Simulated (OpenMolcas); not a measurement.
# triplet CH4, step by step, part 2 of 2

OpenMolcas 26.06.

## Step 5: A single-point energy at SC-NEVPT2(2,2)/STO-3G (run 4)

Contents of step4.input:

```
>>> EXPORT MOLCAS_PRINT=2

&GATEWAY
 BASLIB=$CurrDir
 COORD
 5
 angstrom
 C        0.000000       0.000000       0.000000
 H        0.159000      -0.243200       1.050200
 H       -1.006700       0.395200      -0.132900
 H        0.119700      -0.899500      -0.603300
 H        0.728100       0.747400      -0.313900
 BASIS=STO-3G
 GROUP=NoSym

&SEWARD

&RASSCF
 FILEORB=$CurrDir/step2.RasOrb
 SPIN=3
 NACTEL=2 0 0
 INACTIVE=4
 RAS2=2
 ORBLISTING=Nothing

&CASPT2
 SC-NEVPT2
 FROZEN=1
```

The basis set STO-3G is read from a file made from the Basis Set Exchange's data (not shown).

The run is started by

```
$ export MOLCAS_MEM=1860
$ pymolcas step4.input > step4.log
```

The program printed:

```text
--- Start Module: gateway ---

                                              &GATEWAY

                       available to each process: 1.9 GB of memory, 1 thread

 Basis Set     1 Label: C.STO-3G
 Basis set is read from library:.
 basistype.tbl is not found

 Basis Set     2 Label: H.STO-3G
 Basis set is read from library:.
 basistype.tbl is not found

++    Symmetry information:
      ---------------------

                    Character Table for C1

                             E
                    a        1  x, y, xy, Rz, z, xz, Ry, yz, Rx, I
--

++    Basis set information:
      ----------------------

      Basis set label: C.STO-3G.........

      Electronic valence basis set:
      ------------------
      Associated Effective Charge   6.000000 au
      Associated Actual Charge      6.000000 au
      Nuclear Model: Point charge

      Shell  nPrim  nBasis  Cartesian Spherical Contaminant
         s       6       2        X
         p       3       1        X

      Basis set label: H.STO-3G.........

      Electronic valence basis set:
      ------------------
      Associated Effective Charge   1.000000 au
      Associated Actual Charge      1.000000 au
      Nuclear Model: Point charge

      Shell  nPrim  nBasis  Cartesian Spherical Contaminant
         s       3       1        X
--

++    Molecular structure info:
      -------------------------

                    ************************************************
                    **** Cartesian Coordinates / bohr, angstrom ****
                    ************************************************

     Center  Label                x              y              z                     x              y              z
        1      C1               0.000000       0.000000       0.000000              0.000000       0.000000       0.000000
        2      H2               0.300466      -0.459581       1.984590              0.159000      -0.243200       1.050200
        3      H3              -1.902387       0.746820      -0.251145             -1.006700       0.395200      -0.132900
        4      H4               0.226200      -1.699809      -1.140072              0.119700      -0.899500      -0.603300
        5      H5               1.375910       1.412381      -0.593185              0.728100       0.747400      -0.313900

                    ***************************************
                    *    InterNuclear Distances / bohr    *
                    ***************************************

               1 C1            2 H2            3 H3            4 H4            5 H5
    1 C1       0.000000
    2 H2       2.059149        0.000000
    3 H3       2.059100        3.362511        0.000000
    4 H4       2.059194        3.362617        3.362598        0.000000
    5 H5       2.059082        3.362402        3.362617        3.362535        0.000000

                    *******************************************
                    *    InterNuclear Distances / angstrom    *
                    *******************************************

               1 C1            2 H2            3 H3            4 H4            5 H5
    1 C1       0.000000
    2 H2       1.089655        0.000000
    3 H3       1.089629        1.779364        0.000000
    4 H4       1.089678        1.779420        1.779410        0.000000
    5 H5       1.089619        1.779307        1.779420        1.779377        0.000000

                    **************************************
                    *    Valence Bond Angles / degree    *
                    **************************************
                          Atom centers                 Phi
                      2 H2       1 C1       3 H3       109.47
                      2 H2       1 C1       4 H4       109.47
                      2 H2       1 C1       5 H5       109.47
                      3 H3       1 C1       4 H4       109.47
                      3 H3       1 C1       5 H5       109.48
                      4 H4       1 C1       5 H5       109.47
--

            Nuclear Potential Energy             13.43976427 au

--- Stop Module: gateway /rc=_RC_ALL_IS_WELL_ ---

--- Start Module: seward ---

                                              &SEWARD

                       available to each process: 1.9 GB of memory, 1 thread

               SEWARD will generate:
                  Multipole Moment integrals up to order  2
                  Kinetic Energy integrals
                  Nuclear Attraction integrals (point charge)
                  One-Electron Hamiltonian integrals
                  Velocity integrals
                  Orbital angular momentum around (  0.0000  -0.0000   0.0000 )
                  Velocity quadrupole around (  0.0000  -0.0000   0.0000 )
                  Two-Electron Repulsion integrals

                   Integrals are discarded if absolute value <: 1.00E-14
                   Integral cutoff threshold is set to       <: 1.00E-16

            Nuclear Potential Energy             13.43976427 au

      Basis set specifications :
      Symmetry species         a
      Basis functions            9

--- Stop Module: seward /rc=_RC_ALL_IS_WELL_ ---

--- Start Module: rasscf ---

                                              &RASSCF

                       available to each process: 1.9 GB of memory, 1 thread

      Header of the ONEINT file:
      --------------------------

      OrdInt status: non-squared

      Cartesian coordinates in angstrom:
      -----------------------------------------------------
      No.  Label        X            Y            Z
      -----------------------------------------------------
       1   C1         0.00000000   0.00000000   0.00000000
       2   H2         0.15900000  -0.24320000   1.05020000
       3   H3        -1.00670000   0.39520000  -0.13290000
       4   H4         0.11970000  -0.89950000  -0.60330000
       5   H5         0.72810000   0.74740000  -0.31390000
      -----------------------------------------------------
      Nuclear repulsion energy =   13.43976427

++    Wave function specifications:
      -----------------------------

      Number of closed shell electrons           8
      Number of electrons in active shells       2
      Max number of holes in RAS1 space          0
      Max nr of electrons in RAS3 space          0
      Number of inactive orbitals                4
      Number of active orbitals                  2
      Number of secondary orbitals               3
      Spin quantum number                      1.0
      State symmetry                             1
--

++    Orbital specifications:
      -----------------------

      Symmetry species                           1
                                                 a
      Frozen orbitals                            0
      Inactive orbitals                          4
      Active orbitals                            2
      RAS1 orbitals                              0
      RAS2 orbitals                              2
      RAS3 orbitals                              0
      Secondary orbitals                         3
      Deleted orbitals                           0
      Number of basis functions                  9
--

++    CI expansion specifications:
      ----------------------------

      Number of CSFs                             1
      Number of determinants                     1
      Number of root(s) required                 1
      Root chosen for geometry opt.              1
      CI root used                               1

      highest root included in the CI            1
      max. size of the explicit Hamiltonian      1
--

++    Optimization specifications:
      ----------------------------

      RASSCF algorithm: Conventional
      Maximum number of macro iterations       200
      Maximum number of SX iterations          100
      Threshold for RASSCF energy            1.000E-08
      Threshold for max MO rotation          1.000E-01
      Threshold for max BLB element          1.000E-04
      Level shift parameter                  5.000E-01
      Make Quasi-Newton update
--

      The MO-coefficients are taken from the file:
      step2.RasOrb
      Title: RASSCF average (pseudo-natural) orbitals

      Total molecular charge    0.00

      ************************************************************************************************************************
      *                                            Wave function control section                                             *
      ************************************************************************************************************************

                                         RASSCF iterations: Energy and convergence statistics
                                         ----------------------------------------------------

          iter iter root      energy       change     param      element    value   shift minimum  type update hh:mm:ss
 Nr of preliminary CI iterations:   1
        1   1    3    1   -39.09175615    0.00E+00  -4.76E-06    2   9 1 -6.58E-06   0.29   0.00    SX    NO    0:00:00
        2   1    3    1   -39.09175615   -1.17E-10  -3.52E-06    2   9 1 -2.68E-06   0.29   0.00    SX    NO    0:00:00
        3   1    3    1   -39.09175615   -3.54E-11  -2.68E-06    6   7 1  1.36E-06   0.29   0.00    SX    NO    0:00:00
        4   1    2    1   -39.09175615   -1.73E-11  -2.06E-06    6   7 1  1.03E-06   0.29   0.00    SX    NO    0:00:00
      Convergence after  4 iterations
        5   1    2    1   -39.09175615   -9.54E-12  -2.06E-06    6   7 1  7.83E-07   0.29   0.00    SX    NO    0:00:00

      ************************************************************************************************************************
                                                      Wave function printout:
                       occupation of active orbitals, and spin coupling of open shells (u,d: Spin up or down)
      ************************************************************************************************************************

      Note: transformation to natural orbitals
      has been made, which may change the order of the CSFs.

      printout of CI-coefficients larger than  0.05 for root  1
      energy=     -39.091756
      conf/sym  11     Coeff  Weight
             1  uu   1.00000 1.00000

      Natural orbitals and occupation numbers for root  1
      sym 1:   1.000000   1.000000

      ************************************************************************************************************************
      *                                                    Final results                                                     *
      ************************************************************************************************************************

++    Final optimization conditions:
      ------------------------------

      Average CI energy                             -39.09175615
      RASSCF energy for state  1                    -39.09175615
      Super-CI energy                                -0.00000000
      RASSCF energy change                           -0.00000000
      Max change in MO coefficients              -2.579E-06
      Max non-diagonal density matrix element    -2.062E-06
      Maximum BLB matrix element                  7.834E-07
      (orbital pair   6,   7 in symmetry   1)
      Norm of electronic gradient            1.390E-06
--

      Final state energy(ies):
      ------------------------

::    RASSCF root number  1 Total energy:    -39.09175615
      Von Neumann Entropy (Root   1) =  1.00000

      Mulliken population analysis for root number:  1
      -----------------------------------------------

++    Molecular charges:
      ------------------

      Mulliken charges per centre
      ---------------------------

                C1      H2      H3      H4      H5
      Total    6.1724  1.0132  0.9381  0.9381  0.9381

      N-E     -0.1724 -0.0132  0.0619  0.0619  0.0619

      Total electronic charge=   10.000000

      Total            charge=   -0.000000
--

      Expectation values of various properties for root number:  1
      -----------------------------------------------------------

++    Molecular properties:
      ---------------------

      Charge (e):
                      =   -0.0000
      Dipole Moment (debye):
      Origin of the operator (angstrom)=    0.0000   -0.0000    0.0000
                   X= -1.0298E-01               Y=  1.5772E-01               Z= -6.8068E-01           Total=  7.0626E-01
      Quadrupole Moment (debye*angstrom):
      Origin of the operator (angstrom)=    0.0000   -0.0000    0.0000
                  XX= -7.7060E+00              XY=  4.0863E-02              XZ= -1.7646E-01              YY= -7.7419E+00
                  YZ=  2.6983E-01              ZZ= -8.8446E+00
      In traceless form (debye*angstrom)
                  XX=  5.8728E-01              XY=  6.1294E-02              XZ= -2.6469E-01              YY=  5.3340E-01
                  YZ=  4.0475E-01              ZZ= -1.1207E+00
--

      Mulliken spin population analysis for root number:  1
      ---------------------------------------------------

++    Molecular charges:
      ------------------

      Mulliken spin population per centre
      ---------------------------

                C1      H2      H3      H4      H5
      Total    0.9766  0.9840  0.0131  0.0131  0.0131

      Total electronic spin=    2.000000
--

      Average orbitals are written to the RASORB file
      Natural orbitals for root   1 are written to the RASORB.1 file
      Spin density orbitals for root   1 are written to the SPDORB.1 file

--- Stop Module: rasscf /rc=_RC_ALL_IS_WELL_ ---

--- Start Module: caspt2 ---

                                              &CASPT2

                       available to each process: 1.9 GB of memory, 1 thread

 ###############################################################################
 ###    WARNING: User changed nr of frozen orbitals.                         ###
 ###############################################################################

++    Wave function specifications:
      -----------------------------

      Number of closed shell electrons           6
      Number of electrons in active shells       2
      Max number of holes in RAS1 space          0
      Max number of electrons in RAS3 space      0
      Number of inactive orbitals                3
      Number of active orbitals                  2
      Number of secondary orbitals               3
      Spin quantum number                      1.0
      State symmetry                             1
      Number of CSFs                             1
      Number of CASSCF root(s) available         1
      NEVPT2 state passed to geometry opt.       1
      A file JOBMIX will be created
      This is a high spin open shell RHF reference function
--

++    Orbital specifications:
      -----------------------

      Symmetry species                           1
                                                 a
      Frozen orbitals                            1
      Inactive orbitals                          3
      Active orbitals                            2
      Secondary orbitals                         3
      Deleted orbitals                           0
      Number of basis functions                  9
--

++    NEVPT2 specifications:
      ----------------------

      Type of calculation                        SS-NEVPT2
      Internal contraction for energies          partially and strongly contracted
                                                 (PC-NEVPT2 and SC-NEVPT2)
      Denominator threshold for SC-NEVPT2        1.00E-09
      Fock operator                              state-specific
      0th-order Hamiltonian                      DYALL
      IPEA shift                                 0.00
      Real shift                                 0.00
      Imaginary shift                            0.00
      The input orbitals will be transformed to quasi-canonical
--

--------------------------------------------------------------------------------
 Estimated memory requirements:
  POLY3 :                   250042
  RHS:                      250308
  SIGMA :                   250288
  PRPCTL:                        0
 Available workspace:    232492045

++ NEVPT2 computation for group   1

********************************************************************************
 Multi-State initialization phase begins for group   1
--------------------------------------------------------------------------------
********************************************************************************
 Compute H0 matrices for state    1
--------------------------------------------------------------------------------
--------------------------------------------------------------------------------
 H0 matrices have been computed.

********************************************************************************
  NEVPT2 EQUATION SOLUTION
--------------------------------------------------------------------------------
 ###############################################################################
 ###    Location: AixRd                                                      ###
 ###    File: LUCIEX                                                         ###
 ###    Premature abort while reading buffer from disk                       ###
 ###    End of file reached                                                  ###
 ###############################################################################

--- Stop Module: caspt2 /rc=-6 ---

.########################.
.# Non-zero return code #.
.########################.

    Timing: Wall=1.22 User=0.99 System=0.22
```

Run time: 1.4 s. Hardware: 1 thread of Arm Neoverse V2, shared host; peak memory 0.37 GiB.

The program stopped with an error.

## Step 6: The energy at MRCI(2,2)/STO-3G (run 5)

Contents of step5.input:

```
* CH4 MRCI
&GATEWAY
BasLib = $CurrDir
Coord
5
angstrom
C        0.000000       0.000000       0.000000
H        0.159000      -0.243200       1.050200
H       -1.006700       0.395200      -0.132900
H        0.119700      -0.899500      -0.603300
H        0.728100       0.747400      -0.313900
Basis = STO-3G
Group = NoSym
&SEWARD
&RASSCF
FileOrb = $CurrDir/step2.RasOrb
Spin = 3
Nactel = 2 0 0
Inactive = 4
Ras2 = 2
OrbListing = Nothing
&MOTRA
LumOrb
Frozen = 1
&GUGA
Electrons = 8
Spin = 3
Inactive = 3
Active = 2
CIAll = 1
&MRCI
SDCI
```

The basis set STO-3G is read from a file made from the Basis Set Exchange's data (not shown).

The run is started by

```
$ export MOLCAS_MEM=1860
$ pymolcas step5.input > step5.log
```

The program printed (excerpt; [...] marks lines left out):

```text
--- Start Module: gateway ---
[...]
--- Stop Module: gateway /rc=_RC_ALL_IS_WELL_ ---
[...]
      Basis functions            9
[...]
      Number of active orbitals                  2
[...]
      Spin quantum number                      1.0
[...]
      Active orbitals                            2
[...]
      Number of CSFs                             1
[...]
      Number of root(s) required                 1
[...]
      Convergence after  4 iterations
[...]
      printout of CI-coefficients larger than  0.05 for root  1
      energy=     -39.091756
      conf/sym  11     Coeff  Weight
             1  uu   1.00000 1.00000
      Natural orbitals and occupation numbers for root  1
      sym 1:   1.000000   1.000000
      ************************************************************************************************************************
      *                                                    Final results                                                     *
[...]
::    RASSCF root number  1 Total energy:    -39.09175615
[...]
      Dipole Moment (debye):
      Origin of the operator (angstrom)=    0.0000   -0.0000    0.0000
                   X= -1.0298E-01               Y=  1.5772E-01               Z= -6.8068E-01           Total=  7.0626E-01
      Quadrupole Moment (debye*angstrom):
[...]
      *** WARNING: Default frozen orbitals is overwritten by user input.
      *** Default values:   1
[...]
--- Start Module: guga ---
[...]
--- Stop Module: guga /rc=_RC_ALL_IS_WELL_ ---
--- Start Module: mrci ---
[...]
       (But an ACPF correction will be computed)
       USE THE DEFAULT ACPF G-VALUE GFAC=  0.25000000000000000
[...]
                      CI ENERGY:   -39.17091211
[...]
                ACPF CORRECTION:    -0.02874155
[...]
      Total electronic charge=   10.000000
      Total            charge=   -0.000000
[...]
     ACPF CORRECTION:     -0.02874155
[...]
  CI State   1     Total energy:    -39.17091211     QDav:     -0.04359901     QACPF:     -0.02874155
[...]
--- Stop Module: mrci /rc=_RC_ALL_IS_WELL_ ---
[...]
```

It took 1.5 s on 1 thread of Arm Neoverse V2, shared host; peak memory 0.37 GiB.

## Step 7: Summary of results

What follows sums up all 2 parts.

| quantity | value |
| --- | --- |
| run 1, UHF/STO-3G: total energy | -39.09447 Eh |
| run 1, UHF/STO-3G: dipole moment | 0.69 D |
| run 1, UHF/STO-3G: ⟨S²⟩ | 2.011 |
| run 2, CASSCF(2,2)/STO-3G: total energy | -39.09176 Eh |
| run 2, CASSCF(2,2)/STO-3G: dipole moment (CASSCF density) | 0.71 D |
| run 3, CASPT2(2,2)/STO-3G: total energy | -39.13476 Eh |
| run 3, CASPT2(2,2)/STO-3G: dipole moment (CASSCF density) | 0.71 D |
| run 5, MRCI(2,2)/STO-3G: total energy | -39.17091 Eh |
| run 5, MRCI(2,2)/STO-3G: dipole moment (CASSCF density) | 0.71 D |
| run 4, SC-NEVPT2(2,2)/STO-3G | no result (crashed) |

What this shows: Mulliken charges (run 1, UHF/STO-3G) run from -0.17 on C1 to +0.06 on H3; they depend strongly on the basis. Mulliken charges (run 5, MRCI(2,2)/STO-3G) of the CASSCF density run from -0.17 on C1 to +0.06 on H3. 1 of the 5 runs did not end normally.
